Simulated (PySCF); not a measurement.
Lewis adducts of Al(H)3. Gas-phase values, no solvent. One relaxed conformer stands for each flexible species; it need not be the lowest. Strings in code marks are SMILES.

The numbers are results of PySCF with B3LYP-D3(BJ)/def2-TZVP // B3LYP-D3(BJ)/def2-SVP, not measurements. B3LYP has the VWN-RPA correlation part, as in Gaussian. Delta-SCF ions had no search for a lower state. Excitations are Tamm–Dancoff values on a coarser integration grid. The basis has no diffuse functions, so Rydberg states are missing or too high.

| species | S1 excitation (TDA) (eV) | vertical ionisation energy (Delta-SCF) (eV) | S1 oscillator strength |
|---|---|---|---|
| free Lewis acid | – | 11.20 | – |
| adduct with NH3 ([Al(H)3(NH3)]) | 5.62 | 9.89 | 0.003 |
| free base NH3 | – | 11.03 | – |
| adduct with H2O | 5.33 | 10.01 | 0.002 |
| free base N(CH3)3 | 5.74 | 8.29 | 0.048 |
| adduct with CO | 4.55 | 10.68 | 0.000 |
| free base pyridine | 4.81 | 9.50 | 0.005 |
| adduct with NCH ([Al(H)3(NCH)]) | 4.56 | 9.82 | 0.000 |
| free base NCH | 7.80 | 13.66 | 0.000 |
| free base CH3CN (`C(#N)C`) | 7.72 | 12.20 | 0.000 |
| adduct with H2S ([Al(H)3(H2S)]) | 5.87 | 10.19 | 0.000 |
| free base H2S | – | 10.40 | – |
